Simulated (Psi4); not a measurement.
# B3LYP/6-31G(d) (spherical functions, sweep point 4) run of C2H2FN (fluoroacetonitrile)

What is the vertical electron affinity of C2H2FN (fluoroacetonitrile) at B3LYP/6-31G* (spherical functions, sweep point 4)? 

The results are computed with Psi4 1.11.

4 further runs of the same task are left out: 4 set aside as unsound or not needed.

### Step 1. Starting point

The species is C2H2FN (6 atoms), meant as a singlet with charge 0. SMILES: `N#CCF`. The shape is that of a PBE0-D4/def2-TZVP optimisation.

Bond lengths: N1–C2 1.148 Å, C2–C3 1.461 Å, C3–F4 1.369 Å, C3–H5 1.094 Å, C3–H6 1.094 Å. Angles: N1–C2–C3 178.6°, C2–C3–F4 110.8°, C2–C3–H5 109.3°, C2–C3–H6 109.3°, F4–C3–H5 109.1°, F4–C3–H6 109.1°, H5–C3–H6 109.3°.

### Step 2. A single-point energy at B3LYP/6-31G(d) (spherical functions, sweep point 4)

input.in reads:

```
memory 1600 mb

molecule {
  0 1
  N     -1.529900    -1.437900     0.378100
  C     -0.705300    -0.665400     0.173900
  C      0.326600     0.340600    -0.065100
  F      1.299700    -0.150000    -0.893200
  H      0.778700     0.627700     0.888400
  H     -0.127700     1.220900    -0.528300
  units angstrom
  symmetry c1
}

set globals {
  basis                6-31G*
  puream               true
  scf_type             pk
  dft_radial_points    50
  dft_spherical_points 194
}

e_tot = energy("b3lyp")
```

On the command line:

```sh
$ psi4 input.in input.out -n 1
```

input.out:

```text
[...]
  Running in c1 symmetry.
[...]
  Nuclear repulsion =  100.217958129320351
[...]
  Multiplicity = 1
[...]
  Nalpha       = 15
  Nbeta        = 15
[...]
    Number of basis functions: 60
[...]
   @RKS iter   1:  -231.80675022256037   -4.19274e-01   9.47182e-03 ADIIS/DIIS
[...]
   @RKS iter   9:  -231.96177904351558   -2.61481e-08   5.61663e-07 DIIS
[...]
    Orbital Energies [Eh]
    ---------------------
    Doubly Occupied:
       1A    -24.706747     2A    -14.354897     3A    -10.316613
       4A    -10.239419     5A     -1.225576     6A     -0.926828
       7A     -0.777922     8A     -0.569553     9A     -0.535445
      10A     -0.533371    11A     -0.405012    12A     -0.391280
      13A     -0.371362    14A     -0.358425    15A     -0.342786
[...]
  @RKS Final Energy:  -231.96177904351558
   => Energetics <=
    Nuclear Repulsion Energy =            100.2179581293203512
    One-Electron Energy =                -515.4404474625191597
    Two-Electron Energy =                 206.6562411322983621
    DFT Exchange-Correlation Energy =     -23.3955308426151092
    Empirical Dispersion Energy =           0.0000000000000000
    VV10 Nonlocal Energy =                  0.0000000000000000
    Total Energy =                       -231.9617790435155769
[...]
 Multipole Moments:
 ------------------------------------------------------------------------------------
     Multipole            Electronic (a.u.)      Nuclear  (a.u.)        Total (a.u.)
 ------------------------------------------------------------------------------------
 L = 1.  Multiply by 2.5417464519 to convert [e a0] to [Debye]
 Dipole X            :          1.0818330           -0.6015948            0.4802381
 Dipole Y            :         -1.1686157            2.2723839            1.1037682
 Dipole Z            :         -1.1816543            1.3365454            0.1548910
 Magnitude           :                                                    1.2136408
[...]
```

Wall time 2.4 s (1 thread of Intel Xeon 6975P-C (Granite Rapids), shared host); peak memory 0.31 GiB.

### Step 3. The doublet anion at the same level

input.in reads:

```
memory 1600 mb

molecule {
  -1 2
  N     -1.529900    -1.437900     0.378100
  C     -0.705300    -0.665400     0.173900
  C      0.326600     0.340600    -0.065100
  F      1.299700    -0.150000    -0.893200
  H      0.778700     0.627700     0.888400
  H     -0.127700     1.220900    -0.528300
  symmetry c1
}

set basis 6-31G*
set reference uks
set puream true
set scf_type pk
set dft_radial_points 50
set dft_spherical_points 194
set maxiter 150

e, wfn = energy("b3lyp", return_wfn=True)
```

On the command line:

```sh
$ psi4 -i input.in -o input.out -n 1
```

input.out:

```text
[...]
  Running in c1 symmetry.
[...]
  Nuclear repulsion =  100.217958129320351
[...]
  Multiplicity = 2
[...]
  Nalpha       = 16
  Nbeta        = 15
[...]
    Number of basis functions: 60
[...]
   @UKS iter   1:  -231.54656534732618   -1.59089e-01   1.28800e-02 DIIS/ADIIS
[...]
   @UKS iter  12:  -231.86909400562246   -1.23142e-08   3.31203e-07 DIIS
[...]
   @S^2 Observed:                7.522841441E-01
[...]
    Orbital Energies [Eh]
    ---------------------
    Alpha Occupied:
       1A    -24.433742     2A    -14.031488     3A    -10.041198
       4A     -9.923948     5A     -0.965466     6A     -0.627372
       7A     -0.502679     8A     -0.297537     9A     -0.280043
      10A     -0.274636    11A     -0.141415    12A     -0.130586
      13A     -0.091568    14A     -0.083552    15A     -0.060910
      16A      0.193859
    Alpha Virtual:
      17A      0.292909    18A      0.307319    19A      0.387770
      20A      0.428211    21A      0.446525    22A      0.529466
      23A      0.740051    24A      0.795584    25A      0.811826
[...]
  @UKS Final Energy:  -231.86909400562246
   => Energetics <=
    Nuclear Repulsion Energy =            100.2179581293203512
    One-Electron Energy =                -523.7351696568237003
    Two-Electron Energy =                 215.3340410064041066
    DFT Exchange-Correlation Energy =     -23.6859234845231832
    Empirical Dispersion Energy =           0.0000000000000000
    VV10 Nonlocal Energy =                  0.0000000000000000
    Total Energy =                       -231.8690940056224576
[...]
 Multipole Moments:
 ------------------------------------------------------------------------------------
     Multipole            Electronic (a.u.)      Nuclear  (a.u.)        Total (a.u.)
 ------------------------------------------------------------------------------------
 L = 1.  Multiply by 2.5417464519 to convert [e a0] to [Debye]
 Dipole X            :          1.7505818           -0.6015948            1.1489870
 Dipole Y            :         -1.2419307            2.2723839            1.0304532
 Dipole Z            :         -1.6402841            1.3365454           -0.3037387
 Magnitude           :                                                    1.5729787
[...]
```

It took 3.3 s on 1 thread of Intel Xeon 6975P-C (Granite Rapids), shared host; peak memory 0.31 GiB.

### Step 4. Outcome

Level: B3LYP/6-31G* (spherical functions, sweep point 4).

| quantity | value |
| --- | --- |
| singlet C2H2FN: total energy | -231.96178 Eh |
| singlet C2H2FN: dipole moment | 3.08 D |
| singlet C2H2FN: HOMO energy | -9.33 eV |
| singlet C2H2FN: LUMO energy | -0.26 eV |
| singlet C2H2FN: HOMO–LUMO gap | 9.06 eV |
| doublet anion: total energy | -231.86909 Eh |
| doublet anion: HOMO energy (highest over α and β) | 5.28 eV |
| doublet anion: LUMO energy (lowest over α and β) | 7.78 eV |
| doublet anion: ⟨S²⟩ | 0.752 |
| vertical electron affinity (to the doublet anion) | -2.522 eV |

In words: The anion lies 2.52 eV (243 kJ/mol) above the neutral: the electron isn't bound at this level, and such a value depends on the basis. Without diffuse functions anions come out too high. The HOMO (doublet anion) lies at positive energy, 5.28 eV; only total energies tell whether the electron is bound.
